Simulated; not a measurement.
Results of PBE (PAW) for fcc Au.

Run with plane-wave cutoff 520 eV, 28×28×28 k mesh, Fermi–Dirac smearing of a width set by the program, scalar-relativistic PAW data made under PBE.

Computed at the level's own relaxed cell.

Hill averages of the elastic tensor: K = 139.4 GPa, G = 21.5 GPa. Volume 17.976 Å³/atom, mean atomic mass 196.967 u.

**Question.** Work out the density, the sound velocities of a polycrystal and the elastic Debye temperature, and Pugh's ratio at this level.

**Answer.** ρ = 1.66054 × 196.967/17.976 = 18.195 g/cm³. v_l = √[(K + 4G/3)/ρ] = 3.039 km/s and v_t = √(G/ρ) = 1.087 km/s. The mean follows from 3/v_m³ = 1/v_l³ + 2/v_t³: v_m = 1.235 km/s. Θ_D = (ħ/k_B) v_m (6π²/V)^(1/3) = 76.38 K Å s/km × 1.235 × 1.4879 Å⁻¹ = 140 K, counting all atoms of the cell. K/G = 6.48, to be set beside Pugh's rough bound of 1.75 between brittle and ductile metals.
